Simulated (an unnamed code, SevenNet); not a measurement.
For Ge (P6₃/mmc, No. 194, 4 atoms in the cell; start mp-1007760; another form than the element's usual one), the machine-learned potential SevenNet-0 (trained on PBE and PBE+U data) gives:

| Property | Value |
|---|---|
| lattice constant a | 4.045 Å |
| c axis length | 6.722 Å |

**Question.** What does r²SCAN+rVV10 in the unnamed code (PAW) give for the same quantities?

**Answer.** 
- lattice constant a: 3.981 Å (decreases by 1.6 %)
- lattice parameter c: 6.581 Å (drops by 2.1 %)

Changes are worked out from the printed values.

Unless a cell is named, each level is at its own relaxed cell (SevenNet-0 23.81, r²SCAN+rVV10 22.58 Å³/atom).

Caveats: the relaxation could not lower the start's symmetry, so the cell can be a saddle point above a distorted one (SevenNet-0, r²SCAN+rVV10). The unnamed code's density-functional and Hartree–Fock values are scalar-relativistic unless marked +SOC, with PAW data made under PBE.

A start named mp-… is a Materials Project structure, which need not be a measured phase.

The unnamed code is a first-principles code.
